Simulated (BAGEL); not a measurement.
# One shape, several levels: singlet C3H2N−

Wanted: a comparison of 6 runs (HF/3-21G, HF/6-31G*, B3LYP/6-31G*, B3LYP/aug-cc-pVDZ, PBE0/aug-cc-pVDZ, RI-MP2/aug-cc-pVDZ) of singlet C3H2N−. 

Program for the calculation: BAGEL 1.2.2.

22 further runs of the same task are left out: 1 that didn't finish, 21 set aside as unsound or not needed.

## Step 1: The structure to begin with

C3H2N−: 6 atoms, total charge -1, spin state singlet. SMILES of the parent species: `C#CC=[N]`. Geometry: relaxed at GFN2-xTB. That shape belongs to the parent species and isn't relaxed for this state.

Bond lengths: C1–C2 1.200 Å, C2–C3 1.424 Å, C3–N4 1.226 Å, C1–H5 1.050 Å, C3–H6 1.105 Å. Angles: C1–C2–C3 179.0°, C2–C3–N4 128.6°, C2–C1–H5 179.3°, C2–C3–H6 111.3°, N4–C3–H6 120.1°.

## Step 2: The energy at HF/3-21G (density fitting with qzvpp-jkfit) (run 1)

Input file hf.json:

```json
{ "bagel" : [

{
  "title" : "molecule",
  "basis" : "3-21g",
  "df_basis" : "qzvpp-jkfit",
  "angstrom" : true,
  "geometry" : [
    { "atom" : "C", "xyz" : [    1.037570,   -0.555660,   -0.979260 ] },
    { "atom" : "C", "xyz" : [    0.219620,   -0.118800,   -0.217820 ] },
    { "atom" : "C", "xyz" : [   -0.744390,    0.382350,    0.702250 ] },
    { "atom" : "N", "xyz" : [   -1.463420,   -0.243910,    1.472710 ] },
    { "atom" : "H", "xyz" : [    1.746480,   -0.949390,   -1.646080 ] },
    { "atom" : "H", "xyz" : [   -0.795850,    1.485420,    0.668190 ] }
  ]
},
{ "title" : "hf", "charge" : -1 },
{ "title" : "print", "file" : "orbitals.molden", "orbitals" : true }

]}
```

Run with:

```console
$ BAGEL_NUM_THREADS=1 BAGEL hf.json > hf.out
```

What it wrote:

```text
* using 1 threads per process

  ===============================================================
  ===============================================================

  *** Geometry ***

  { "atom" : "C", "xyz" : [      1.960723,     -1.050045,     -1.850533 ] },
  { "atom" : "C", "xyz" : [      0.415022,     -0.224499,     -0.411620 ] },
  { "atom" : "C", "xyz" : [     -1.406693,      0.722537,      1.327060 ] },
  { "atom" : "N", "xyz" : [     -2.765463,     -0.460923,      2.783019 ] },
  { "atom" : "H", "xyz" : [      3.300369,     -1.794087,     -3.110640 ] },
  { "atom" : "H", "xyz" : [     -1.503939,      2.807037,      1.262696 ] },

  Number of auxiliary basis functions:      338

  Since a DF basis is specified, we compute 2- and 3-index integrals:
    o Being stored without compression. Storage requirement is 0.004 GB

  Number of basis functions:       40
  Number of electrons      :       27

    * METHOD: MOLECULE                             0.11

  *** RHF ***

  === Nuclear Repulsion ===
    83.7317575099

      * DIIS with orbital gradients will be used.

  === RHF iteration (3-21g) ===
      0       -167.88118899          0.03565230           0.02
      1       -168.00834496          0.02449954           0.01
      2       -168.09642212          0.00412999           0.01
      3       -168.10126840          0.00173097           0.01
      4       -168.10225584          0.00089988           0.01
      5       -168.10254360          0.00039744           0.01
      6       -168.10262686          0.00015942           0.02
      7       -168.10264192          0.00006151           0.02
      8       -168.10264365          0.00003650           0.02
      9       -168.10264419          0.00001880           0.02
     10       -168.10264437          0.00000558           0.02
     11       -168.10264438          0.00000248           0.02
     12       -168.10264438          0.00000070           0.02
     13       -168.10264438          0.00000026           0.02
     14       -168.10264438          0.00000011           0.02
     15       -168.10264438          0.00000007           0.02
     16       -168.10264438          0.00000004           0.02
     17       -168.10264438          0.00000002           0.02
     18       -168.10264438          0.00000002           0.02
     19       -168.10264438          0.00000001           0.02
    * SCF iteration converged.

    * Permanent dipole moment:
           (   -1.305857,    -0.046970,     1.304152) a.u.

    * METHOD: HF                                   0.39

    * METHOD: PRINT                                0.01

  ===============================================================
```

Run time: 0.66 s. Hardware: 1 thread of Intel Xeon Platinum 8375C at 2.90GHz (Ice Lake), shared host.

## Step 3: A single-point energy at HF/6-31G(d) (density fitting with qzvpp-jkfit, spherical functions) (run 2)

Input file input.json:

```json
{ "bagel" : [

{
  "title" : "molecule",
  "basis" : "6-31gs.json",
  "df_basis" : "qzvpp-jkfit",
  "angstrom" : "true",
  "geometry" : [
    { "atom" : "C", "xyz" : [       1.037570,      -0.555660,      -0.979260 ] },
    { "atom" : "C", "xyz" : [       0.219620,      -0.118800,      -0.217820 ] },
    { "atom" : "C", "xyz" : [      -0.744390,       0.382350,       0.702250 ] },
    { "atom" : "N", "xyz" : [      -1.463420,      -0.243910,       1.472710 ] },
    { "atom" : "H", "xyz" : [       1.746480,      -0.949390,      -1.646080 ] },
    { "atom" : "H", "xyz" : [      -0.795850,       1.485420,       0.668190 ] }
  ]
},

{
  "title" : "hf",
  "charge" : -1
},

{
  "title" : "print",
  "file" : "orbitals.molden",
  "orbitals" : "true"
}

]}
```

The basis set 6-31G* is read from a file made from the Basis Set Exchange's data (not shown).

Run with:

```console
$ BAGEL_NUM_THREADS=1 BAGEL input.json > input.out
```

What it wrote:

```text
* using 1 threads per process

  ===============================================================
  ===============================================================

  *** Geometry ***

  { "atom" : "C", "xyz" : [      1.960723,     -1.050045,     -1.850533 ] },
  { "atom" : "C", "xyz" : [      0.415022,     -0.224499,     -0.411620 ] },
  { "atom" : "C", "xyz" : [     -1.406693,      0.722537,      1.327060 ] },
  { "atom" : "N", "xyz" : [     -2.765463,     -0.460923,      2.783019 ] },
  { "atom" : "H", "xyz" : [      3.300369,     -1.794087,     -3.110640 ] },
  { "atom" : "H", "xyz" : [     -1.503939,      2.807037,      1.262696 ] },

  Number of auxiliary basis functions:      338

  Since a DF basis is specified, we compute 2- and 3-index integrals:
    o Being stored without compression. Storage requirement is 0.010 GB

  Number of basis functions:       60
  Number of electrons      :       27

    * METHOD: MOLECULE                             0.11

  *** RHF ***

  === Nuclear Repulsion ===
    83.7317575099

      * DIIS with orbital gradients will be used.

  === RHF iteration (6-31gs.json) ===
      0       -168.76037399          0.02936358           0.02
      1       -168.91815421          0.02143261           0.02
      2       -169.05049462          0.00349080           0.02
      3       -169.05585721          0.00142435           0.02
      4       -169.05688643          0.00063176           0.02
      5       -169.05716480          0.00036256           0.02
      6       -169.05727271          0.00015443           0.02
      7       -169.05729676          0.00004511           0.02
      8       -169.05729867          0.00002555           0.02
      9       -169.05729911          0.00001599           0.02
     10       -169.05729940          0.00000436           0.02
     11       -169.05729941          0.00000179           0.02
     12       -169.05729942          0.00000069           0.02
     13       -169.05729942          0.00000028           0.02
     14       -169.05729942          0.00000010           0.02
     15       -169.05729942          0.00000005           0.02
     16       -169.05729942          0.00000002           0.02
     17       -169.05729942          0.00000001           0.02
     18       -169.05729942          0.00000001           0.03
    * SCF iteration converged.

    * Permanent dipole moment:
           (   -1.425582,    -0.143098,     1.431992) a.u.

    * METHOD: HF                                   0.44

    * METHOD: PRINT                                0.01

  ===============================================================
```

Wall time 0.72 s (1 thread of Intel Xeon Platinum 8375C at 2.90GHz (Ice Lake), shared host).

## Step 4: A single-point energy at B3LYP/6-31G(d) (density fitting with qzvpp-jkfit, spherical functions) (run 3)

Input file dft.json:

```json
{ "bagel": [

{
  "title": "molecule",
  "basis": "6-31gs.json",
  "df_basis": "qzvpp-jkfit",
  "angstrom": true,
  "geometry": [
    { "atom": "C", "xyz": [    1.037570,   -0.555660,   -0.979260 ] },
    { "atom": "C", "xyz": [    0.219620,   -0.118800,   -0.217820 ] },
    { "atom": "C", "xyz": [   -0.744390,    0.382350,    0.702250 ] },
    { "atom": "N", "xyz": [   -1.463420,   -0.243910,    1.472710 ] },
    { "atom": "H", "xyz": [    1.746480,   -0.949390,   -1.646080 ] },
    { "atom": "H", "xyz": [   -0.795850,    1.485420,    0.668190 ] }
  ]
},
{
  "title": "ks",
  "xc_func": "b3lyp",
  "charge": -1
},
{
  "title": "print",
  "file": "orbitals.molden",
  "orbitals": true
}

]}
```

The basis set 6-31G* is read from a file made from the Basis Set Exchange's data (not shown).

Run with:

```console
$ BAGEL_NUM_THREADS=1 BAGEL dft.json > dft.out
```

What it wrote:

```text
* using 1 threads per process

  ===============================================================
  ===============================================================

  *** Geometry ***

  { "atom" : "C", "xyz" : [      1.960723,     -1.050045,     -1.850533 ] },
  { "atom" : "C", "xyz" : [      0.415022,     -0.224499,     -0.411620 ] },
  { "atom" : "C", "xyz" : [     -1.406693,      0.722537,      1.327060 ] },
  { "atom" : "N", "xyz" : [     -2.765463,     -0.460923,      2.783019 ] },
  { "atom" : "H", "xyz" : [      3.300369,     -1.794087,     -3.110640 ] },
  { "atom" : "H", "xyz" : [     -1.503939,      2.807037,      1.262696 ] },

  Number of auxiliary basis functions:      338

  Since a DF basis is specified, we compute 2- and 3-index integrals:
    o Being stored without compression. Storage requirement is 0.010 GB

  Number of basis functions:       60
  Number of electrons      :       27

    * METHOD: MOLECULE                             0.13

  *** Kohn-Sham DFT ***

    * Removing 9297 points whose weight is below 1.00e-10
    * Grid points: 80139

  === Nuclear Repulsion ===
    83.7317575099

       - DIIS with orbital gradients will be used.

  === KS iteration (b3lyp / 6-31gs.json) ===
      0       -145.68088115          0.17405526           0.28
      1       -119.96715076          0.17870818           0.27
      2       -130.31309419          0.20871783           0.25
      3       -160.72027060          0.12102961           0.19
      4       -167.42562836          0.08091352           0.19
      5       -169.99741967          0.02280841           0.20
      6       -169.66468431          0.03876120           0.18
      7       -170.09658720          0.01036304           0.18
      8       -170.11939550          0.00268257           0.19
      9       -170.12023394          0.00194072           0.18
     10       -170.12101615          0.00026768           0.19
     11       -170.12102987          0.00009664           0.21
     12       -170.12103193          0.00001657           0.21
     13       -170.12103204          0.00000260           0.18
     14       -170.12103204          0.00000110           0.18
     15       -170.12103204          0.00000046           0.18
     16       -170.12103204          0.00000020           0.24
     17       -170.12103204          0.00000010           0.24
     18       -170.12103204          0.00000004           0.27
     19       -170.12103204          0.00000001           0.24
     20       -170.12103204          0.00000000           0.24
    * SCF iteration converged.

    * Permanent dipole moment:
           (   -1.321421,    -0.074216,     1.322832) a.u.

    * METHOD: KS                                   4.92

    * METHOD: PRINT                                0.01

  ===============================================================
```

Wall time 5.4 s (1 thread of Intel Xeon Platinum 8375C at 2.90GHz (Ice Lake), shared host); peak memory 0.24 GiB.

Runs 4 to 5 aren't shown in full; the table further down has their settings and results.

## Step 5: A single-point energy at RI-MP2/aug-cc-pVDZ (density fitting with qzvpp-jkfit) (run 6)

Input file input.json:

```json
{ "bagel": [

{
  "title": "molecule",
  "basis": "aug-cc-pvdz.json",
  "df_basis": "qzvpp-jkfit",
  "angstrom": "true",
  "geometry": [
    { "atom": "C", "xyz": [       1.037570,      -0.555660,      -0.979260 ] },
    { "atom": "C", "xyz": [       0.219620,      -0.118800,      -0.217820 ] },
    { "atom": "C", "xyz": [      -0.744390,       0.382350,       0.702250 ] },
    { "atom": "N", "xyz": [      -1.463420,      -0.243910,       1.472710 ] },
    { "atom": "H", "xyz": [       1.746480,      -0.949390,      -1.646080 ] },
    { "atom": "H", "xyz": [      -0.795850,       1.485420,       0.668190 ] }
  ]
},

{ "title": "hf", "charge": -1 },

{ "title": "mp2", "charge": -1, "ncore": 4 }

]}
```

The basis set aug-cc-pVDZ is read from a file made from the Basis Set Exchange's data (not shown).

Run with:

```console
$ BAGEL_NUM_THREADS=1 BAGEL input.json > input.out
```

What it wrote:

```text
* using 1 threads per process

  ===============================================================
  ===============================================================

  *** Geometry ***

  { "atom" : "C", "xyz" : [      1.960723,     -1.050045,     -1.850533 ] },
  { "atom" : "C", "xyz" : [      0.415022,     -0.224499,     -0.411620 ] },
  { "atom" : "C", "xyz" : [     -1.406693,      0.722537,      1.327060 ] },
  { "atom" : "N", "xyz" : [     -2.765463,     -0.460923,      2.783019 ] },
  { "atom" : "H", "xyz" : [      3.300369,     -1.794087,     -3.110640 ] },
  { "atom" : "H", "xyz" : [     -1.503939,      2.807037,      1.262696 ] },

  Number of auxiliary basis functions:      338

  Since a DF basis is specified, we compute 2- and 3-index integrals:
    o Being stored without compression. Storage requirement is 0.033 GB

  Number of basis functions:      110
  Number of electrons      :       27

    * METHOD: MOLECULE                             0.20

  *** RHF ***

  === Nuclear Repulsion ===
    83.7317575099

      * DIIS with orbital gradients will be used.

  === RHF iteration (aug-cc-pvdz.json) ===
      0       -168.66386563          0.02322879           0.04
      1       -167.68957384          0.04687058           0.04
      2       -169.06954756          0.00710215           0.04
      3       -169.09180105          0.00320905           0.04
      4       -169.09774045          0.00159870           0.05
      5       -169.09908968          0.00075039           0.06
[... 13 lines of this table left out ...]
     19       -169.09966320          0.00000001           0.05
     20       -169.09966320          0.00000001           0.04
    * SCF iteration converged.

    * Permanent dipole moment:
           (   -1.536187,    -0.234348,     1.545293) a.u.

    * METHOD: HF                                   1.14

  *** RHF ***

  === Nuclear Repulsion ===
    83.7317575099

      * DIIS with orbital gradients will be used.

  === RHF iteration (aug-cc-pvdz.json) ===
      0       -169.09966320          0.00000001           0.06
    * SCF iteration converged.

    * Permanent dipole moment:
           (   -1.536188,    -0.234348,     1.545293) a.u.

  === DF-MP2 calculation ===

    * freezing 4 orbitals
    * 3-index integral transformation done
    * assembly done

      MP2 correlation energy:   -0.5641473442      0.06

      MP2 total energy:       -169.6638105480

    * METHOD: MP2                                  0.18

  ===============================================================
```

It took 1.7 s on 1 thread of Intel Xeon Platinum 8375C at 2.90GHz (Ice Lake), shared host; peak memory 0.1 GiB.

## Step 6: The series

```csv
run,level,frozen core orbitals,energy (Eh),HOMO energy (eV),LUMO energy (eV),HOMO–LUMO gap (eV),wall time
1,HF/3-21G (density fitting with qzvpp-jkfit),–,-168.102644,-1.32,10.59,11.92,0.66 s
2,"HF/6-31G* (density fitting with qzvpp-jkfit, spherical functions)",–,-169.057299,-1.67,10.16,11.83,0.72 s
3,"B3LYP/6-31G* (density fitting with qzvpp-jkfit, spherical functions)",–,-170.121032,2.41,5.90,3.48,5.4 s
4,B3LYP/aug-cc-pVDZ (density fitting with qzvpp-jkfit),–,-170.178039,1.05,2.73,1.68,10 s
5,PBE0/aug-cc-pVDZ (density fitting with qzvpp-jkfit),–,-169.964340,0.92,2.88,1.96,9.9 s
6,RI-MP2/aug-cc-pVDZ (density fitting with qzvpp-jkfit),4,-169.663811,–,–,–,1.7 s
```

## Step 7: Outcome

| quantity | value |
| --- | --- |
| run 6: total energy | -169.66381 Eh |
| run 6: correlation energy (4 core orbitals frozen) | -564.1 mEh |

Over runs 1, 2, 3, 4, 5 the HOMO–LUMO gap runs from 1.68 eV (B3LYP/aug-cc-pVDZ) to 11.92 eV (HF/3-21G). The two ends differ in method and basis. The empty levels of an anion lie above zero and hang on the basis. Totals of different functionals can't be ranked against each other. In runs 3, 4, 5 the HOMO lies above zero, so the outermost electron may be held by the basis alone. All runs together took 29 s, the longest 10 s.
